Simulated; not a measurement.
## Redistribution: CH3Cl + C4H10S → CH4S + C4H9Cl

Species: CH3Cl `CCl`, singlet; C4H10S (isobutyl mercaptan) `CC(C)CS`, singlet; CH4S (methanethiol) `CS`, singlet; C4H9Cl (1-chloro-2-methylpropane) `CC(C)CCl`, singlet. The partners trade Cl for SH; both sit on C, so the bond types are kept.

Shapes, held fixed at every level: PBE0-D4/def2-TZVP. Flexible molecules stand in one conformer, not always the lowest. Programs: an electronic-structure code. Electronic energies: no zero-point or thermal term.

| level | kind | ΔE (kJ/mol) | less CCSD(T)/CBS estimate | core time (sum over the molecules) |
| --- | --- | --- | --- | --- |
| HF/def2-TZVPP | Hartree–Fock | -10.5 | -2.6 | – |
| PBE-D4/def2-TZVPP | GGA | -9.0 | -1.1 | 33 s |
| B3LYP-D4/def2-TZVPP | global hybrid | -8.8 | -0.9 | 64 s |
| PBE0-D4/def2-TZVPP | global hybrid | -8.8 | -0.9 | 35 s |
| wB97M-V/def2-TZVPP | range-separated hybrid | -9.3 | -1.4 | 1.9 min |
| wB97X-V/def2-TZVPP | range-separated hybrid | -9.1 | -1.2 | 81 s |
| CCSD/def2-TZVPP | coupled cluster or CI | -8.6 | -0.7 | – |
| CCSD(T)/CBS estimate | coupled cluster or CI | -7.9 | 0.0 | 37 min |

The highest level, CCSD(T)/CBS estimate, gives ΔE = -7.9 kJ/mol; the levels span -10.5 to -7.9. The column of differences is taken from that level and isn't an error. No measured value is set beside it here. The CBS estimate extrapolates MP2 from def2-TZVPP and def2-QZVPP and adds CCSD(T) − MP2 in the triple-zeta set, cores frozen. Core time is wall time times threads, on shared x86 and Arm servers, and rough.

Timing: 27 of the runs behind this (inputs of 5 to 15 atoms) took 0.35 s to 16 min of wall time each (median 4.5 s), on 2 to 4 threads of various Arm Neoverse and Intel Xeon processors (where recorded). For example: PBE-D4/def2-TZVPP single point (4 runs), 0.4 to 4.5 s each; CCSD(T)/def2-TZVPP single point (4 runs), 1.4 s to 16 min each. The times give a sense of scale, and aren't a controlled comparison. Some hosts were shared, and the program was a development build.
